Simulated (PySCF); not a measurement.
Screening by computed properties: pick the candidate that meets the target.

Species are written as SMILES; each is one conformer at its optimised geometry, gas phase, non-relativistic unless stated; the electronic structure was computed with PySCF and density fitting.

The conformers computed, where there is a choice (atom-mapped SMILES and torsion angles):
- `[O:1]=[C:2]1[CH:3]=[CH:4][C@H:5]([CH:6]2[CH2:7][CH2:8]2)[O:9]1`: C4–C5–C6–C7 87°
- `[O:1]=[S:2]1(=[O:3])[CH:4]=[CH:5][C:6]([CH:7]2[CH2:8][CH2:9][CH2:10]2)=[CH:11]1`: C5–C6–C7–C8 -158°
- `[N:1]#[C:2][C@@H:3]([SiH3:4])[CH2:5][N:6]([SiH3:7])[SiH3:8]`: C2–C3–C5–N6 62°, C3–C5–N6–Si7 -94°
- `[O:1]=[C:2]([OH:3])[C:4]1=[CH:5][CH:6]=[CH:7][CH2:8][CH2:9]1`: O1–C2–C4–C5 177°, H–O3–C2–O1 0°
- `[CH3:1][O:2][C:3]1([C:4](=[O:5])[Cl:6])[CH2:7][CH2:8][CH2:9]1`: C1–O2–C3–C4 -67°, O2–C3–C4–O5 144°

**Question.** Wanted: smallest rotational constant above 0.8 GHz (GFN2-xTB) and HOMO–LUMO gap below 6 eV (PBE0/pcSseg-1), at GFN2-xTB geometries. Which candidate meets both?
A. `O1[C@@H](C2CC2)C=CC1=O`
B. `N#C[C@@H]([SiH3])CN([SiH3])[SiH3]`
C. `N#C/C=C\C#N`
D. `O=S1(=O)C=CC(C2CCC2)=C1`

**Answer.** C. Computed values:
```
                          species  smallest rotational constant  HOMO–LUMO gap
          O=S1(=O)C=CC(C2CCC2)=C1                     0.507 GHz        5.29 eV
N#C[C@@H]([SiH3])CN([SiH3])[SiH3]                     0.612 GHz        7.06 eV
           O1[C@@H](C2CC2)C=CC1=O                     0.903 GHz        6.58 eV
                      N#C/C=C\C#N                     2.003 GHz        5.79 eV
```

**Question.** Wanted: dipole moment above 5.6 D (PBE0/pcSseg-1) and HOMO energy below -7.4 eV (PBE0/pcSseg-1), at GFN2-xTB geometries. Which candidate meets both?
A. `COC1(C(=O)Cl)CCC1`
B. `N#C/C=C\C#N`
C. `O=C(O)C1=CC=CCC1`
D. `N#C[C@@H]([SiH3])CN([SiH3])[SiH3]`
E. `C1=C(C2CCC2)C=CS1(=O)=O`

**Answer.** E. Computed values:
```
                          species  dipole moment  HOMO energy
                 O=C(O)C1=CC=CCC1         2.14 D     -6.69 eV
                COC1(C(=O)Cl)CCC1         2.57 D     -7.74 eV
N#C[C@@H]([SiH3])CN([SiH3])[SiH3]         3.63 D     -7.22 eV
                      N#C/C=C\C#N         5.35 D     -8.92 eV
          C1=C(C2CCC2)C=CS1(=O)=O         5.89 D     -7.49 eV
```

Timing: 6 timed runs behind this (PBE0/pcSseg-1 NMR shielding; inputs of 8 to 21 atoms) took 5.2 to 54 s of wall time each (median 43 s), on one thread of Arm Neoverse V1 or Intel Xeon Platinum 8488C (where recorded). Some hosts were shared with other jobs, which can slow a run.
